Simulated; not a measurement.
`CNC(O)(O)F` and `OC(O)(F)Cl` differ in one atom or group.

PBE0-D4/def2-TZVP geometries, multiplicity 1. Each molecule was computed in one conformer, which needn't be the lowest.

| property | `CNC(O)(O)F` |
| --- | --- |
| LUMO energy (PBE0/def2-TZVPP) / eV | 1.01 |
| HOMO energy (B3LYP/def2-TZVPP) / eV | -7.21 |
| LUMO energy (ωB97M-V/def2-TZVPP) / eV | 2.40 |
| zero-point energy (PBE0-D4/def2-TZVP) / kJ/mol | 248.8 |
| HOMO–LUMO gap (ωB97M-V/def2-TZVPP) / eV | 12.25 |
| LUMO energy (PBE/def2-TZVPP) / eV | 0.14 |

Question: What does the change do to each property? (Estimate.)

Answer: The calculation gave: 
```csv
property,`OC(O)(F)Cl`,shift
LUMO energy (PBE0/def2-TZVPP) / eV,0.39,-0.62
HOMO energy (B3LYP/def2-TZVPP) / eV,-8.77,-1.56
LUMO energy (ωB97M-V/def2-TZVPP) / eV,2.04,-0.36
zero-point energy (PBE0-D4/def2-TZVP) / kJ/mol,103.8,-145.0
HOMO–LUMO gap (ωB97M-V/def2-TZVPP) / eV,13.45,1.20
LUMO energy (PBE/def2-TZVPP) / eV,-0.73,-0.87
```

With PBE0 the HOMO falls by 1.60 eV and the LUMO falls by 0.62 eV, so the gap widens by about 0.98 eV. PBE moves the HOMO by -1.51 eV and ωB97M-V by -1.56 eV. The zero-point energy changes by -145.0 kJ/mol with -15 modes.

Positive LUMOs are unbound, so they and the gaps depend on the basis.

B3LYP here is the variant with VWN-RPA as its local correlation; programs differ in this.

Wall-clock times of runs on species here (7 to 12 atoms): PBE0-D4/def2-TZVPP single point (2 runs), 2.9 to 3.4 s each; B97M-V/def2-TZVPP single point (2 runs), 8 to 9 s each; PBE0-D4/def2-TZVP relaxation (2 runs), 29 to 31 s each; PBE0-D4/def2-TZVP vibrational analysis (2 runs), 1.9 to 2.7 min each. They ran on 2 to 4 threads of Arm Neoverse V1 or Arm Neoverse V2. The hosts were shared, so the times are rough. The program was a development build.
